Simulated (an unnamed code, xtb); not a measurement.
# Two isomers of AlH7PSi

Structure X: `[SiH2][AlH2-][PH3+]`, a doublet. Structure Y: `[AlH2][PH2][SiH3]`, a doublet. Both are isolated molecules in the gas phase, relaxed with BLYP-D3(BJ)/def2-SVP; the shapes shown needn't be the lowest conformers.

X (Å):

```yaml
atoms:
  - { symbol: Al, position_ang: [-0.9697, 1.1166, 2.7276] }
  - { symbol: P, position_ang: [0.3631, -0.4732, 1.2128] }
  - { symbol: Si, position_ang: [0.3801, 3.0400, 2.0749] }
  - { symbol: H, position_ang: [-0.1224, 4.1093, 1.1404] }
  - { symbol: H, position_ang: [1.4215, 3.6492, 2.9768] }
  - { symbol: H, position_ang: [-0.6316, 0.4294, 4.1323] }
  - { symbol: H, position_ang: [-2.3989, 0.9549, 2.0271] }
  - { symbol: H, position_ang: [0.1303, -1.8822, 1.0568] }
  - { symbol: H, position_ang: [1.7685, -0.5203, 1.4568] }
  - { symbol: H, position_ang: [0.4038, -0.1148, -0.1681] }
```

Y (Å):

```xyz
10

Al    0.6978    3.2788    2.2191
P    -0.6693    1.1714    2.1947
Si    0.5026   -0.6020    1.3280
H     1.1874    3.2389    0.6851
H    -0.3379    4.3975    2.7284
H    -1.9577    0.9219    1.5841
H    -0.9972    0.6581    3.4890
H     1.8124   -0.6584    2.0447
H     0.6955   -0.3189   -0.1269
H    -0.2664   -1.8723    1.5220
```

Task: Which of the two would you expect CCSD(T)/def2-SVP electronic energies to favour?

Result: Too close to call at this level: CCSD(T)/def2-SVP gives E(Y) − E(X) = −0.86 kcal/mol.

Level by level:

| level | geometry | E(Y) − E(X) (kcal/mol) | departure from the last row (kcal/mol) | job, with rough time for the two |
| --- | --- | --- | --- | --- |
| BLYP-D3(BJ)/def2-SVP | BLYP-D3(BJ)/def2-SVP | −2.16 | −1.30 | optimisation, 3.4 min |
| HF/def2-SVP | BLYP-D3(BJ)/def2-SVP | −1.90 | −1.04 | part of the CCSD(T) run |
| MP2/def2-SVP | BLYP-D3(BJ)/def2-SVP | −2.54 | −1.68 | part of the CCSD(T) run |
| CCSD(T)/def2-SVP | BLYP-D3(BJ)/def2-SVP | −0.86 |  | single point, 19 s |

As drawn, Y has 1 P–Si, 1 Si–H in place of 1 Al–Si, 1 P–H.

The largest departure from CCSD(T)/def2-SVP is that of MP2/def2-SVP, 1.68 kcal/mol. Levels run at GFN2-xTB geometries aren't shown.

With harmonic frequencies from BLYP-D3(BJ)/def2-SVP (ideal gas, rigid rotor, one conformer each, 400 K, 1 atm): on the last row, ΔE + ΔZPE = −0.55 kcal/mol. A mode under 50 cm⁻¹ makes harmonic enthalpies and free energies unreliable, so none is given.

Open shells are spin-unrestricted. The correlated steps freeze 15 core orbitals. Programs: unnamed code; the last row on 2 threads of Intel(R) Xeon(R) Platinum 8259CL CPU @ 2.50GHz (Skylake/Cascade Lake) on a shared host.
